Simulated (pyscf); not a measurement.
# Elimination: HO–P(OH)–OH → H₂O + O=P–OH

Gas phase, singlet surface, charge 0. Bonds broken: O1–P2, O3–H6. Bonds formed: O1–H6. Optimised with ωB97X-D3(BJ)/def2-SVP in PySCF. MP2 and CC: frozen core, UHF for open shells. ΔMP2 is the change of the MP2 total energy from the triple- to the quadruple-zeta basis.

Transition state (Å):

```xyz
7

O      0.0539    -0.2331     0.8802
P     -0.9885     0.7757    -0.3737
O      0.3941     0.8408    -1.0708
O     -1.7270    -0.5722    -0.9885
H     -0.1945    -1.1723     0.8660
H      0.7092     0.0590    -0.0453
H     -2.6850    -0.5207    -0.8655
```

One imaginary mode, 1381i cm⁻¹; descent along it reached the two sides named.

| bond | change | reactant side (Å) | saddle | product side |
|---|---|---|---|---|
| O1–P2 | breaks | 1.645 | 1.917 | 2.543 |
| O3–H6 | breaks | 0.969 | 1.327 | 2.576 |
| O1–H6 | forms | 2.7 | 1.171 | 0.969 |

Electronic energies relative to the reactant's lowest minimum found (eV):

```
level                             barrier  reaction energy  reverse barrier
--------------------------------  -------  ---------------  ---------------
ωB97X-D3(BJ)/def2-TZVP               1.61            +1.06             0.56
PBE/def2-TZVP                        1.29            +0.87             0.43
r²SCAN/def2-TZVP                     1.47            +1.03             0.44
B3LYP-D3(BJ)/def2-TZVP               1.53            +0.92             0.62
PBE0-D3(BJ)/def2-TZVP                1.53            +1.09             0.43
M06-2X/def2-TZVP                     1.62            +1.13             0.49
ωB97M-D3(BJ)/def2-TZVP               1.56            +0.97             0.59
HF/def2-TZVP                         2.21            +1.06             1.15
MP2/def2-QZVPP                       1.52            +0.85             0.67
CCSD/def2-TZVPP                      1.72            +0.94             0.78
CCSD(T)/def2-TZVPP                   1.59            +0.88             0.71
CCSD(T)/def2-TZVPP + ΔMP2(QZVPP)     1.60            +0.89             0.71
```

With CCSD(T)/def2-TZVPP + ΔMP2(QZVPP) energies and thermal terms (ideal gas, 1 atm, RRHO with modes under 100 cm⁻¹ raised to 100, one conformer, R ln 2 for chiral ones without a mode under 150 cm⁻¹), in eV:

```json
[
 {"T (K)": "298", "ΔH‡": "1.48", "ΔG‡": "1.51", "ΔH": "+0.82", "ΔG": "+0.38"},
 {"T (K)": "600", "ΔH‡": "1.45", "ΔG‡": "1.56", "ΔH": "+0.79", "ΔG": "-0.05"},
 {"T (K)": "900", "ΔH‡": "1.43", "ΔG‡": "1.62", "ΔH": "+0.74", "ΔG": "-0.46"},
 {"T (K)": "1200", "ΔH‡": "1.41", "ΔG‡": "1.69", "ΔH": "+0.69", "ΔG": "-0.86"}
]
```

One saddle was located; it need not be the lowest between these sides. The CCSD(T) − MP2 part came from the unnamed code, without density fitting, on the same reference.
